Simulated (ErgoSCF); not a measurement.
# HF/3-21G run of C2H2S (SMILES C=C=S)

What is the energy change on altering one bond length of C2H2S at HF/3-21G? 

The results are computed with ErgoSCF 3.8.

4 further runs of the same task are left out: 1 that didn't finish, 3 set aside as unsound or not needed.

### 1 The system as given

The species is C2H2S (5 atoms), meant as a singlet with charge 0. SMILES: `C=C=S`. The shape is that of a PBE0-D4/def2-TZVP optimisation.

Bond lengths: C1–C2 1.303 Å, C2–S3 1.551 Å, C1–H4 1.084 Å, C1–H5 1.084 Å. Angles: C1–C2–S3 180.0°, C2–C1–H4 120.5°, C2–C1–H5 120.5°, H4–C1–H5 118.9°.

### 2 A single-point energy at HF/3-21G

Contents of geom.xyz:

```xyz
5

C      0.548210    -0.249340     0.104130
C     -0.620590     0.282310    -0.117960
S     -2.011740     0.915010    -0.382210
H      1.399960     0.016540    -0.510810
H      0.684170    -0.964520     0.906870
```

Contents of input.ego:

```
# HF on C2H2S
set_nthreads(1)
molecule "geom.xyz"
scf.use_diagonalization = 1
basis = "3-21G"
scf.output_mulliken_pop = 1
scf.max_number_of_iterations = 120
charge = 0
tmpdir = "."
run "HF"
```

The basis set 3-21G is read from a file made from the Basis Set Exchange's data (not shown).

Launch:

```
$ ergo input.ego
```

Output (excerpt; [...] marks lines left out):

```text
[...]
INSC SCF_general constructor, number of basis functions: 35
[...]
INSC Energy   1 =       -289.68476110890
[...]
INDE E_LUMO =          0.06504404740
[...]
INSC Energy  18 =       -471.97208993337  ( diff     -0.000000000006594 )
[...]
RESC CONVERGED after  18 iterations.
RESC FINAL ENERGY:       -471.97208993337
[...]
INSC SCF: dipole_moment_x [atomic units] =       0.73486670
INSC SCF: dipole_moment_y [atomic units] =      -0.33423622
INSC SCF: dipole_moment_z [atomic units] =       0.13964431
[...]
```

It took 1.9 s on 1 thread of Arm Neoverse V1, shared host; peak memory 0.26 GiB.

### 3 The distorted shape at the same level

Contents of molecule.xyz:

```xyz
5
C2H2S
C      0.480232     0.108238    -0.297227
C     -0.688568     0.639888    -0.519317
S     -2.079718     1.272588    -0.783567
H      1.331982     0.374118    -0.912167
H      0.684170    -0.964520     0.906870
```

Contents of ergo.in:

```
# C2H2S
set_nthreads("env")
scf.max_number_of_iterations = 120
tmpdir = "."
basis = "3-21G"
scf.use_diagonalization = 1
scf.output_mulliken_pop = 1
molecule "molecule.xyz"
run "HF"
```

The basis set 3-21G is read from a file made from the Basis Set Exchange's data (not shown).

Launch:

```
$ ergo ergo.in
```

Output (excerpt; [...] marks lines left out):

```text
[...]
INSC SCF_general constructor, number of basis functions: 35
[...]
INSC Energy   1 =       -289.22775454225
[...]
INDE E_LUMO =          0.03055700778
[...]
INSC Energy  18 =       -471.88248132711  ( diff     -0.000000000013415 )
[...]
RESC CONVERGED after  18 iterations.
RESC FINAL ENERGY:       -471.88248132711
[...]
INSC SCF: dipole_moment_x [atomic units] =       0.73926823
INSC SCF: dipole_moment_y [atomic units] =      -0.35327212
INSC SCF: dipole_moment_z [atomic units] =       0.16074031
[...]
```

It took 1.9 s on 1 thread of Arm Neoverse V1, shared host; peak memory 0.26 GiB.

### 4 Outcome

At HF/3-21G:

```
                                                         quantity          value
                                        first shape: total energy  -471.97209 Eh
                                       first shape: dipole moment         2.08 D
                                    distorted shape: total energy  -471.88248 Eh
                                   distorted shape: dipole moment         2.12 D
energy change with the C1–H5 bond stretched from 1.084 to 1.625 Å       2.438 eV
```

**Reading.** One bond (distorted shape) is far stretched, which a spin-restricted single reference describes badly; a broken-symmetry solution may lie lower. With the C1–H5 bond stretched from 1.084 to 1.625 Å the energy rises by 2.44 eV (56 kcal/mol). The first shape isn't relaxed at this level, so the change isn't measured from a minimum. A restricted reference can't describe the breaking bond well at this length. Mulliken charges (first shape) run from -0.58 on C1 to +0.37 on S3. Mulliken charges (distorted shape) run from -0.46 on C1 to +0.37 on S3.
